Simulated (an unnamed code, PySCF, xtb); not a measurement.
Homolysis of single bonds, series silaethenyl-X. Gas-phase values, no solvent. One relaxed conformer stands for each flexible species; it need not be the lowest. Strings in code marks are SMILES.

Quantity: homolytic bond dissociation enthalpy at 298 K (no spin–orbit term), in kJ/mol. The restricted reference of `C=[SiH]C(C)C`, `C=[SiH]C(C)=O` and `C=[SiH]C(=O)O` is unstable towards unrestricted orbitals. Thermal and zero-point terms are GFN2-xTB rigid-rotor harmonic values (xtb).

Level 1: frozen-core MP2/def2-TZVPP // PBE0-D3(BJ)/def2-TZVP (unnamed code)
Level 2: M06-2X/6-31G* // PBE0-D3(BJ)/def2-TZVP (PySCF)
Level 3: PBE/6-31G* // PBE0-D3(BJ)/def2-TZVP (PySCF)
Level 4: SVWN5/6-31G* // PBE0-D3(BJ)/def2-TZVP (PySCF)

```csv
species,level 2,level 3,level 4
"C–C bond of `C=[SiH]C(C)=O` (C–Si–C–O torsion 0°), giving `C=[SiH][C]=O` (C–Si–C–O torsion 104°) and `[CH3]`",318.5,299.5,376.2
"C–C bond of `C=[SiH]C(C)C` (C–Si–C–C torsion 1°), giving `C=[SiH][CH]C` (C–Si–C–C torsion 0°) and `[CH3]`",338.5,309.6,387.5
"O–C bond of `C=[SiH]OC` (C–Si–O–C torsion 0°), giving `C=[SiH][O]` and `[CH3]`",286.1,262.3,350.9
"S–C bond of `C=[SiH]SC` (C–Si–S–C torsion 0°), giving `C=[SiH][S]` and `[CH3]`",238.9,230.2,305.6
"C–O bond of `C=[SiH]C(=O)O` (C–Si–C–O torsion 0°, Si–C–O–H torsion -180°), giving `C=[SiH][C]=O` (C–Si–C–O torsion 104°) and `[OH]`",431.6,426.7,527.7
```

Question: What does level 1 give for each?

Answer: 
- C–C bond of `C=[SiH]C(C)=O` (C–Si–C–O torsion 0°), giving `C=[SiH][C]=O` (C–Si–C–O torsion 104°) and `[CH3]`: 356.8
- C–C bond of `C=[SiH]C(C)C` (C–Si–C–C torsion 1°), giving `C=[SiH][CH]C` (C–Si–C–C torsion 0°) and `[CH3]`: 362.2
- O–C bond of `C=[SiH]OC` (C–Si–O–C torsion 0°), giving `C=[SiH][O]` and `[CH3]`: 266.1
- S–C bond of `C=[SiH]SC` (C–Si–S–C torsion 0°), giving `C=[SiH][S]` and `[CH3]`: 249.9
- C–O bond of `C=[SiH]C(=O)O` (C–Si–C–O torsion 0°, Si–C–O–H torsion -180°), giving `C=[SiH][C]=O` (C–Si–C–O torsion 104°) and `[OH]`: 482.9
